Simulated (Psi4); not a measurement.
**BLYP/def2-SVP run of CH8Si2 (SMILES [SiH3]C[SiH3])**

Aim: the vertical singlet–triplet gap of CH8Si2 at BLYP/def2-SVP, from 2 runs. 

The results are computed with Psi4 1.11.

## (1) The molecule

CH8Si2 has 11 atoms, charge 0, and is taken as a singlet. SMILES: `[SiH3]C[SiH3]`. The coordinates come from a PBE0-D4/def2-TZVP relaxation.

Bond lengths: Si1–C2 1.872 Å, C2–Si3 1.872 Å, Si1–H4 1.488 Å, Si1–H5 1.487 Å, Si1–H6 1.487 Å, C2–H7 1.095 Å, C2–H8 1.095 Å, Si3–H9 1.487 Å, Si3–H10 1.487 Å, Si3–H11 1.488 Å. Some angles: Si1–C2–Si3 114.4°, Si1–C2–H7 108.8°, Si1–C2–H8 108.8°, Si3–C2–H7 108.8°, Si3–C2–H8 108.8°, C2–Si1–H4 111.1°, C2–Si1–H5 110.2°, C2–Si1–H6 110.2°, C2–Si3–H9 110.2°, C2–Si3–H10 110.2°.

## (2) Energy and gradient at BLYP/def2-SVP

File input.inp:

```
memory 2.2 GB

molecule m {
  Si
  C 1 1.872112
  Si 2 1.872123 1 114.37751
  H 1 1.487955 2 111.08943 3 -179.97081
  H 1 1.487478 4 108.44097 2 121.23997
  H 1 1.487471 5 108.4099 4 -117.54335
  H 2 1.095199 1 108.79898 6 62.10203
  H 2 1.095216 7 107.01206 1 -117.39945
  H 3 1.487479 2 110.19264 7 -62.10858
  H 3 1.487482 9 108.40993 2 120.66819
  H 3 1.487949 9 108.44093 10 117.54403
  symmetry c1
}

set {
  puream true
  e_convergence 1e-09
  d_convergence 1e-08
  scf_type pk
  dft_radial_points 99
  dft_spherical_points 590
}

result, w = gradient("blyp/def2-SVP", return_wfn=True)
oeprop(w, "LOWDIN_CHARGES", "MAYER_INDICES", "DIPOLE")
print_variables()
```

Started as:

```bash
$ psi4 -i input.inp -o input.out -n 1
```

input.out:

```text
Psi4 1.11 release

gradient() will perform analytic gradient computation.

   => Loading Basis Set <=

    Name: DEF2-SVP
    Role: ORBITAL
    Keyword: BASIS

         ---------------------------------------------------------
                                   SCF
                              RKS Reference
                        1 Threads,   2098 MiB Core
         ---------------------------------------------------------

  ==> Geometry <==

    Molecular point group: c1
    Full point group: C1

    Geometry (in Angstrom), charge = 0, multiplicity = 1:

       Center              X                  Y                   Z               Mass
    ------------   -----------------  -----------------  -----------------  -----------------
         SI          -0.000001331155     0.700063921955    -1.420761359207    27.976926534650
         C           -0.000001331155     0.700063921955     0.451350640793    12.000000000000
         SI          -0.000001331155    -1.005151345354     1.224063665961    27.976926534650
         H            0.000705950123     2.088355414156    -1.956164305090     1.007825032230
         H           -1.206849923599    -0.001665008204    -1.934262852853     1.007825032230
         H            1.206173612635    -0.002858479964    -1.934193027197     1.007825032230
         H            0.880481541524     1.247470140740     0.804277250949     1.007825032230
         H           -0.880435694039     1.247543408304     0.804337370482     1.007825032230
         H            1.206094071667    -1.763008589041     0.795601237126     1.007825032230
         H           -1.206939501230    -1.762437890946     0.796957072936     1.007825032230
         H            0.000859697702    -0.919803020244     2.709562622080     1.007825032230

  Running in c1 symmetry.

  Rotational constants: A =      0.61391  B =      0.09794  C =      0.09126 [cm^-1]
  Rotational constants: A =  18404.64455  B =   2936.13900  C =   2735.89930 [MHz]
  Nuclear repulsion =  151.529953680492270

  Charge       = 0
  Multiplicity = 1
  Electrons    = 42
  Nalpha       = 21
  Nbeta        = 21

  ==> Algorithm <==

  SCF Algorithm Type is PK.
  DIIS enabled.
  MOM disabled.
  Fractional occupation disabled.
  Guess Type is SAD.
  Energy threshold   = 1.00e-09
  Density threshold  = 1.00e-08
  Integral threshold = 1.00e-12

  ==> Primary Basis <==

  Basis Set: DEF2-SVP
    Blend: DEF2-SVP
    Number of shells: 46
    Number of basis functions: 90
    Number of Cartesian functions: 93
    Spherical Harmonics?: true
    Max angular momentum: 2

  ==> DFT Potential <==

   => LibXC <=

    Version 7.1.2

   => Composite Functional: BLYP <=

    BLYP GGA Exchange-Correlation Functional

    Deriv               =              1
    GGA                 =           TRUE
    Meta                =          FALSE

    Exchange Hybrid     =          FALSE
    MP2 Hybrid          =          FALSE

   => Exchange Functionals <=

    1.0000     XC_GGA_X_B88

   => Correlation Functionals <=

    1.0000     XC_GGA_C_LYP

   => LibXC Density Thresholds  <==

    XC_GGA_C_LYP:  1.00E-14
    XC_GGA_X_B88:  1.00E-15

   => Molecular Quadrature <=

    Radial Scheme          =       TREUTLER
    Pruning Scheme         =           NONE
    Nuclear Scheme         =       TREUTLER

    Blocking Scheme        =         OCTREE
    BS radius alpha        =              1
    Pruning alpha          =              1
    Radial Points          =             99
    Spherical Points       =            590
    Total Points           =         606255
    Total Blocks           =           4314
    Max Points             =            256
    Max Functions          =             89
    Weights Tolerance      =       1.00E-15

  ==> Integral Setup <==

  Using in-core PK algorithm.
   Calculation information:
      Number of atoms:                  11
      Number of AO shells:              46
      Number of primitives:             88
      Number of atomic orbitals:        93
      Number of basis functions:        90

      Integral cutoff                 1.00e-12
      Number of threads:                 1

  Performing in-core PK
  Using 16773120 doubles for integral storage.
  We computed 538080 shell quartets total.
  Whereas there are 584821 unique shell quartets.

  ==> DiskJK: Disk-Based J/K Matrices <==

    J tasked:                  Yes
    K tasked:                   No
    wK tasked:                  No
    Memory [MiB]:              500
    Schwarz Cutoff:          1E-12

  Cached 50.0% of DFT collocation blocks in 0.626 [GiB].

  Minimum eigenvalue in the overlap matrix is 6.6131028465E-03.
  Reciprocal condition number of the overlap matrix is 1.1872262475E-03.
    Using symmetric orthogonalization.

  ==> Pre-Iterations <==

  SCF Guess: Superposition of Atomic Densities via on-the-fly atomic UHF (no occupation information).

   -------------------------
    Irrep   Nso     Nmo
   -------------------------
     A         90      90
   -------------------------
    Total      90      90
   -------------------------

  ==> Iterations <==

                        Total Energy        Delta E     RMS |[F,P]|

   @RKS iter SAD:  -621.13545926644383   -6.21135e+02   0.00000e+00
   @RKS iter   1:  -621.24245302797829   -1.06994e-01   8.96393e-03 ADIIS/DIIS
   @RKS iter   2:  -620.59502057579596    6.47432e-01   1.32871e-02 ADIIS/DIIS
   @RKS iter   3:  -621.61115457560061   -1.01613e+00   1.34935e-03 ADIIS/DIIS
   @RKS iter   4:  -621.62253147217541   -1.13769e-02   3.47496e-04 ADIIS/DIIS
   @RKS iter   5:  -621.62338824999620   -8.56778e-04   8.75585e-05 DIIS
   @RKS iter   6:  -621.62343197214454   -4.37221e-05   1.63754e-05 DIIS
   @RKS iter   7:  -621.62343362344325   -1.65130e-06   1.59136e-06 DIIS
   @RKS iter   8:  -621.62343363930552   -1.58623e-08   3.49251e-07 DIIS
   @RKS iter   9:  -621.62343364002743   -7.21911e-10   8.54708e-08 DIIS
   @RKS iter  10:  -621.62343364007961   -5.21823e-11   1.06328e-08 DIIS
   @RKS iter  11:  -621.62343364008086   -1.25056e-12   2.19886e-09 DIIS
  Energy and wave function converged.

  ==> Post-Iterations <==

   Electrons on quadrature grid:
      Ntotal   =   41.9999958870 ; deviation = -4.113e-06

    Orbital Energies [Eh]
    ---------------------

    Doubly Occupied:

       1A    -65.465710     2A    -65.465673     3A     -9.912808
       4A     -5.056583     5A     -5.056536     6A     -3.478492
       7A     -3.478490     8A     -3.478478     9A     -3.478464
      10A     -3.478426    11A     -3.478396    12A     -0.631915
      13A     -0.473609    14A     -0.455917    15A     -0.382057
      16A     -0.334396    17A     -0.304056    18A     -0.295100
      19A     -0.293219    20A     -0.282543    21A     -0.270493

    Virtual:

      22A      0.001813    23A      0.018171    24A      0.038749
      25A      0.053861    26A      0.058000    27A      0.075919
      28A      0.077027    29A      0.083043    30A      0.084665
      31A      0.106284    32A      0.235800    33A      0.241582
      34A      0.260002    35A      0.279355    36A      0.304717
      37A      0.315126    38A      0.322221    39A      0.345054
      40A      0.350110    41A      0.406475    42A      0.447820
      43A      0.465323    44A      0.492287    45A      0.502566
      46A      0.515869    47A      0.534174    48A      0.551207
      49A      0.572093    50A      0.591152    51A      0.607112
      52A      0.623690    53A      0.667311    54A      0.796774
      55A      0.800383    56A      0.834841    57A      0.838047
      58A      0.845503    59A      0.871045    60A      0.875042
      61A      0.918388    62A      1.209906    63A      1.324459
      64A      1.324639    65A      1.326537    66A      1.475994
      67A      1.480112    68A      1.490112    69A      1.535085
      70A      1.612697    71A      1.621560    72A      1.623934
      73A      1.664555    74A      1.667660    75A      1.668930
      76A      1.709234    77A      1.822490    78A      1.876518
      79A      1.877249    80A      1.936948    81A      1.987011
      82A      2.107826    83A      2.112721    84A      2.115153
      85A      2.125594    86A      2.190497    87A      2.195163
      88A      2.335499    89A      2.684177    90A      2.847565

    Final Occupation by Irrep:
              A
    DOCC [    21 ]
    NA   [    21 ]
    NB   [    21 ]

  @RKS Final Energy:  -621.62343364008086

   => Energetics <=

    Nuclear Repulsion Energy =            151.5299536804922695
    One-Electron Energy =               -1159.3876690536919796
    Two-Electron Energy =                 436.3873921758272445
    DFT Exchange-Correlation Energy =     -50.1531104427084884
    Empirical Dispersion Energy =           0.0000000000000000
    VV10 Nonlocal Energy =                  0.0000000000000000
    Total Energy =                       -621.6234336400808616

Computation Completed

Properties will be evaluated at   0.000000,   0.000000,   0.000000 [a0]

Properties computed using the SCF density matrix

 Multipole Moments:

 ------------------------------------------------------------------------------------
     Multipole            Electronic (a.u.)      Nuclear  (a.u.)        Total (a.u.)
 ------------------------------------------------------------------------------------

 L = 1.  Multiply by 2.5417464519 to convert [e a0] to [Debye]
 Dipole X            :         -0.0000713            0.0000841            0.0000128
 Dipole Y            :          0.1627374            0.1185909            0.2813282
 Dipole Z            :          0.1049620            0.0764423            0.1814042
 Magnitude           :                                                    0.3347433

 ------------------------------------------------------------------------------------

	total time  =         21 seconds =       0.35 minutes

         ------------------------------------------------------------
                                   SCF GRAD
         ------------------------------------------------------------

  ==> Geometry <==

    Molecular point group: c1
    Full point group: C1

    Geometry (in Angstrom), charge = 0, multiplicity = 1:

       Center              X                  Y                   Z               Mass
    ------------   -----------------  -----------------  -----------------  -----------------
         SI          -0.000001331155     0.700063921955    -1.420761359207    27.976926534650
         C           -0.000001331155     0.700063921955     0.451350640793    12.000000000000
         SI          -0.000001331155    -1.005151345354     1.224063665961    27.976926534650
         H            0.000705950123     2.088355414156    -1.956164305090     1.007825032230
         H           -1.206849923599    -0.001665008204    -1.934262852853     1.007825032230
         H            1.206173612635    -0.002858479964    -1.934193027197     1.007825032230
         H            0.880481541524     1.247470140740     0.804277250949     1.007825032230
         H           -0.880435694039     1.247543408304     0.804337370482     1.007825032230
         H            1.206094071667    -1.763008589041     0.795601237126     1.007825032230
         H           -1.206939501230    -1.762437890946     0.796957072936     1.007825032230
         H            0.000859697702    -0.919803020244     2.709562622080     1.007825032230

  Nuclear repulsion =  151.529953680492270

  ==> Basis Set <==

  Basis Set: DEF2-SVP
    Blend: DEF2-SVP
    Number of shells: 46
    Number of basis functions: 90
    Number of Cartesian functions: 93
    Spherical Harmonics?: true
    Max angular momentum: 2

  ==> DirectJKGrad: Integral-Direct SCF Gradients <==

    Gradient:                    1
    J tasked:                  Yes
    K tasked:                   No
    wK tasked:                  No
    Integrals threads:           1
    Schwarz Cutoff:          1E-12

  ==> DFT Potential <==

   => LibXC <=

    Version 7.1.2

   => Composite Functional: BLYP <=

    BLYP GGA Exchange-Correlation Functional

    Deriv               =              1
    GGA                 =           TRUE
    Meta                =          FALSE

    Exchange Hybrid     =          FALSE
    MP2 Hybrid          =          FALSE

   => Exchange Functionals <=

    1.0000     XC_GGA_X_B88

   => Correlation Functionals <=

    1.0000     XC_GGA_C_LYP

   => LibXC Density Thresholds  <==

    XC_GGA_C_LYP:  1.00E-14
    XC_GGA_X_B88:  1.00E-15

   => Molecular Quadrature <=

    Radial Scheme          =       TREUTLER
    Pruning Scheme         =           NONE
    Nuclear Scheme         =       TREUTLER

    Blocking Scheme        =         OCTREE
    BS radius alpha        =              1
    Pruning alpha          =              1
    Radial Points          =             99
    Spherical Points       =            590
    Total Points           =         606255
    Total Blocks           =           4314
    Max Points             =            256
    Max Functions          =             89
    Weights Tolerance      =       1.00E-15

  -Total Gradient:
     Atom            X                  Y                   Z
    ------   -----------------  -----------------  -----------------
       1        0.000001840040    -0.001464030120     0.006182966763
       2        0.000009976625     0.001897471868     0.001219930439
       3        0.000001209334     0.005026055853    -0.003880673027
       4       -0.000001246238    -0.004744240871     0.002119847504
       5        0.004005405464     0.002253042768     0.002069957843
       6       -0.004005301417     0.002256430691     0.002072443292
       7       -0.008010639951    -0.005419660240    -0.003494368754
       8        0.007999098725    -0.005415818859    -0.003491847881
       9       -0.004002881595     0.002817655388     0.001199362351
      10        0.004004295607     0.002814610575     0.001196837340
      11       -0.000001773748    -0.000027228610    -0.005198137803

	total time  =          5 seconds =       0.08 minutes

Properties will be evaluated at   0.000000,   0.000000,   0.000000 [a0]
OEProp: No title given, name of density matrix used for the following properties is 'SCF density'

 Multipole Moments:

 ------------------------------------------------------------------------------------
     Multipole            Electronic (a.u.)      Nuclear  (a.u.)        Total (a.u.)
 ------------------------------------------------------------------------------------

 L = 1.  Multiply by 2.5417464519 to convert [e a0] to [Debye]
 Dipole X            :         -0.0000713            0.0000841            0.0000128
 Dipole Y            :          0.1627374            0.1185909            0.2813282
 Dipole Z            :          0.1049620            0.0764423            0.1814042
 Magnitude           :                                                    0.3347433

 ------------------------------------------------------------------------------------
  Lowdin Charges: (a.u.)
   Center  Symbol    Alpha    Beta     Spin     Total
       1    SI     6.77721  6.77721  0.00000  0.44557
       2     C     3.19130  3.19130  0.00000 -0.38259
       3    SI     6.77721  6.77721  0.00000  0.44557
       4     H     0.55002  0.55002  0.00000 -0.10004
       5     H     0.54895  0.54895  0.00000 -0.09789
       6     H     0.54895  0.54895  0.00000 -0.09789
       7     H     0.47923  0.47923  0.00000  0.04154
       8     H     0.47923  0.47923  0.00000  0.04155
       9     H     0.54895  0.54895  0.00000 -0.09789
      10     H     0.54895  0.54895  0.00000 -0.09789
      11     H     0.55002  0.55002  0.00000 -0.10004

  Total alpha = 21.00000, Total beta = 21.00000, Total charge = -0.00000

  Mayer Bond Indices:

  Irrep: 1 Size: 11 x 11

                 1                   2                   3                   4                   5

    1     0.00000000000000     0.98558045060940     0.02402783638738     0.93852539159166     0.94513004028813
    2     0.98558045060940     0.00000000000000     0.98557667897970     0.00452338269106     0.00475295480837
    3     0.02402783638738     0.98557667897970     0.00000000000000     0.00726241094363     0.00055938990855
    4     0.93852539159166     0.00452338269106     0.00726241094363     0.00000000000000     0.00594036870618
    5     0.94513004028813     0.00475295480837     0.00055938990855     0.00594036870618     0.00000000000000
    6     0.94512566054435     0.00475195166236     0.00055868260719     0.00594019003470     0.00540165056887
    7     0.01701173263332     0.92455356010683     0.01701038637543    -0.00027578409232     0.00773803602347
    8     0.01700716642310     0.92455625185685     0.01700766544994    -0.00027571761518    -0.00022375004517
    9     0.00055978240871     0.00475270667650     0.94512371137992     0.00020187982831     0.00001844060539
   10     0.00055833734060     0.00475299503429     0.94513150223429     0.00020202584614     0.00157389737245
   11     0.00726197043726     0.00452350335372     0.93852522798675     0.00305913105727     0.00020202751081

                 6                   7                   8                   9                  10

    1     0.94512566054435     0.01701173263332     0.01700716642310     0.00055978240871     0.00055833734060
    2     0.00475195166236     0.92455356010683     0.92455625185685     0.00475270667650     0.00475299503429
    3     0.00055868260719     0.01701038637543     0.01700766544994     0.94512371137992     0.94513150223429
    4     0.00594019003470    -0.00027578409232    -0.00027571761518     0.00020187982831     0.00020202584614
    5     0.00540165056887     0.00773803602347    -0.00022375004517     0.00001844060539     0.00157389737245
    6     0.00000000000000    -0.00022378722787     0.00774027609873     0.00158007124490     0.00001847901867
    7    -0.00022378722787     0.00000000000000     0.00015514521546    -0.00022375650428     0.00773777028822
    8     0.00774027609873     0.00015514521546     0.00000000000000     0.00774016575294    -0.00022376049150
    9     0.00158007124490    -0.00022375650428     0.00774016575294     0.00000000000000     0.00540198455517
   10     0.00001847901867     0.00773777028822    -0.00022376049150     0.00540198455517     0.00000000000000
   11     0.00020187390330    -0.00027577032871    -0.00027574306568     0.00594048005693     0.00594055738928

                11

    1     0.00726197043726
    2     0.00452350335372
    3     0.93852522798675
    4     0.00305913105727
    5     0.00020202751081
    6     0.00020187390330
    7    -0.00027577032871
    8    -0.00027574306568
    9     0.00594048005693
   10     0.00594055738928
   11     0.00000000000000

  Atomic Valences:

 #  #
 Irrep: 1
      1:    3.880788368663900
      2:    3.848324435779083
      3:    3.880783492252774
      4:    0.965103278991461
      5:    0.971093055747052
      6:    0.971095048455199
      7:    0.973207532489525
      8:    0.973207699579495
      9:    0.971095466004495
     10:    0.971093788587608
     11:    0.965103258300913

  Variable Map:
  ----------------------------------------------------------------------------
  "CURRENT ENERGY"              =>    -621.623433640081
  "CURRENT REFERENCE ENERGY"    =>    -621.623433640081
  "DD SOLVATION ENERGY"         =>       0.000000000000
  "DFT FUNCTIONAL TOTAL ENERGY" =>    -621.623433640081
  "DFT TOTAL ENERGY"            =>    -621.623433640081
  "DFT VV10 ENERGY"             =>       0.000000000000
  "DFT XC ENERGY"               =>     -50.153110442708
  "GRID ELECTRONS ALPHA"        =>      20.999997943493
  "GRID ELECTRONS BETA"         =>      20.999997943493
  "GRID ELECTRONS TOTAL"        =>      41.999995886987
  "NUCLEAR REPULSION ENERGY"    =>     151.529953680492
  "ONE-ELECTRON ENERGY"         =>   -1159.387669053692
  "PCM POLARIZATION ENERGY"     =>       0.000000000000
  "PE ENERGY"                   =>       0.000000000000
  "SCF ITERATION ENERGY"        =>    -621.623433640081
  "SCF ITERATIONS"              =>      11.000000000000
  "SCF TOTAL ENERGY"            =>    -621.623433640081
  "TWO-ELECTRON ENERGY"         =>     436.387392175827
  "XC GRID RADIAL POINTS"       =>      99.000000000000
  "XC GRID SPHERICAL POINTS"    =>     590.000000000000
  "XC GRID TOTAL POINTS"        =>  606255.000000000000

  Array Variable Map:
  ----------------------------------------------------------------------------
  "CURRENT DIPOLE"              =>       0.000012799720 ... 0.181404249085 1 by 3
  "CURRENT GRADIENT"            =>       0.000001840040 ... -0.005198137803 11 by 3
  "DFT TOTAL GRADIENT"          =>       0.000001840040 ... -0.005198137803 11 by 3
  "DIPOLE"                      =>       0.000012799720 ... 0.181404249085 1 by 3
  "SCF DIPOLE"                  =>       0.000012799720 ... 0.181404249085 1 by 3
  "SCF TOTAL ENERGIES"          =>    -621.135459266444 ... -621.623433640081 1 by 12
  "SCF TOTAL GRADIENT"          =>       0.000001840040 ... -0.005198137803 11 by 3

    Psi4 run time: 0:00:25.57
```

It took 27 s on 1 thread of Intel Xeon Platinum 8488C (Sapphire Rapids), shared host; peak memory 1 GiB.

(Continued in part 2 of 2.)
